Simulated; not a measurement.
## Energy profile

The step: CF₂ + HF → CHF₃ ([F][CH]([F])[F]); bonds formed: C1–H4, C1–F5; bonds broken: H4–F5 (atoms numbered as in the saddle structure below).

| atom | x (Å) | y (Å) | z (Å) |
| --- | --- | --- | --- |
| C1 | -0.0844 | -0.1970 | -0.4090 |
| F2 | -0.0886 | -1.4155 | -0.0277 |
| F3 | 1.0265 | 0.0760 | -0.9761 |
| H4 | -0.7157 | 0.6477 | 0.1770 |
| F5 | -0.1377 | 0.8888 | 1.2358 |

Electronic energies by CCSD(T) at an estimated basis limit (MP2 extrapolated from triple and quadruple zeta, plus CCSD(T) − MP2 in triple zeta), on PBE0-D4/def2-TZVP structures; CHF3, closed shell; no counterpoise correction. Program: an electronic-structure code. Basis: def2-TZVPP and def2-QZVPP. Cores are frozen in the correlated methods. Extrapolation: Hartree–Fock as exp(−7.88 √X), correlation as X^−2.97.

Question: Give the profile in kJ/mol, counted from the separated reactants. (Judge from chemistry; the value comes from the calculation.)

Answer: Computed:
```
                                                                           point  kJ/mol
separated: CF2 (linked as [F][C][F]; C1, F2, F3; singlet) + HF (H4, F5; singlet)     0.0
                                                                 start structure   -24.2
                                                                          saddle    78.9
                                                                   end structure  -244.1
```

The T1 diagnostic stays at or below 0.020. The restricted Hartree–Fock reference is unstable towards an unrestricted one at one or more of these structures.

For scale, one of the runs: CCSD(T)/def2-TZVPP, 138 basis functions, launched by `dft run in.yaml --threads 2 --pin off --events-out ev --progress --plain --max-ram 4352MiB`. Hardware: 2 CPU threads, shared host. Wall time 19 s; peak host memory 0.9 GiB.
